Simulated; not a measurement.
C3H6S, SMILES CCC=S: vertical spin-state energies, run with the Python package of the program (0.2.0).

The script, `c3h6s.py`:
```python
# -*- coding: utf-8 -*-
'''Vertical spin-state energies of C3H6S.'''

from dataclasses import dataclass
import logging
import sys

import dft as az

logging.basicConfig(stream=sys.stdout, format='%(levelname)s:%(name)s:%(message)s')
log = logging.getLogger('c3h6s')
log.setLevel(logging.INFO)


@dataclass(frozen=True)
class Settings:
    basis_set: str = 'cc-pVDZ'
    functional: str = 'r2SCAN'


opts = Settings()

GEOMETRY = '''
C    -0.51990    0.97990    0.05560
C    -0.21950   -0.40520    0.42380
C     0.92460   -0.87870   -0.40890
S     0.90010   -2.13340   -1.48710
H    -0.86630    1.08060   -1.02520
H    -1.39580    1.40680    0.65820
H     0.31390    1.69590    0.18990
H    -1.05000   -1.03390    0.28980
H     0.08420   -0.41970    1.52110
H     1.91170   -0.34350   -0.21430
'''


def main():
    mol = az.Crystal.molecule()
    for line in GEOMETRY.strip().splitlines():
        symbol, *xyz = line.split()
        mol = mol.atom(symbol, [float(v) for v in xyz])

    calc = mol.calculation().basis(gaussian=opts.basis_set).functional(opts.functional)
    found = {}
    for unpaired in [0, 2]:
        data = calc.spin('collinear', total=unpaired).run(threads=1, backend='cpu').report
        s = unpaired / 2
        found[unpaired] = data['free_energy_ev']
        log.info(f'2S+1 = {unpaired + 1}: E = {found[unpaired]:.5f} eV, <S^2> = {abs(data["mean_field"]["state"]["spin_squared"]):.3f} (pure state {s * (s + 1):.2f})')
    lowest = min(found, key=found.get)
    for unpaired, e in found.items():
        log.info(f'multiplicity {unpaired + 1}: {96.485332 * (e - found[lowest]):.1f} kJ/mol above the lowest')


if __name__ == '__main__':
    main()
```

Which spin state is lowest at this geometry, and how far above lie the others?

In order: multiplicity 1 (+0.00 eV) and multiplicity 3 (+1.84 eV), all at the one geometry.

The run itself:

```console
$ python c3h6s.py
INFO:c3h6s:2S+1 = 1: E = -14040.88733 eV, <S^2> = 0.000 (pure state 0.00)
INFO:c3h6s:2S+1 = 3: E = -14039.04271 eV, <S^2> = 2.008 (pure state 2.00)
INFO:c3h6s:multiplicity 1: 0.0 kJ/mol above the lowest
INFO:c3h6s:multiplicity 3: 178.0 kJ/mol above the lowest
```

Reading the output:
- Total energies depend on the basis set; only differences at equal settings carry meaning.
- The geometry is a force-field or estimated start, not a minimum of this method, and the basis set is short of its limit. All parts are taken at fixed geometry, without zero-point energy.
- Wall time of the script: 8.2 s on 1 thread of Intel(R) Xeon(R) 6975P-C (Granite Rapids), with other jobs on the host, peak memory 0.26 GiB.
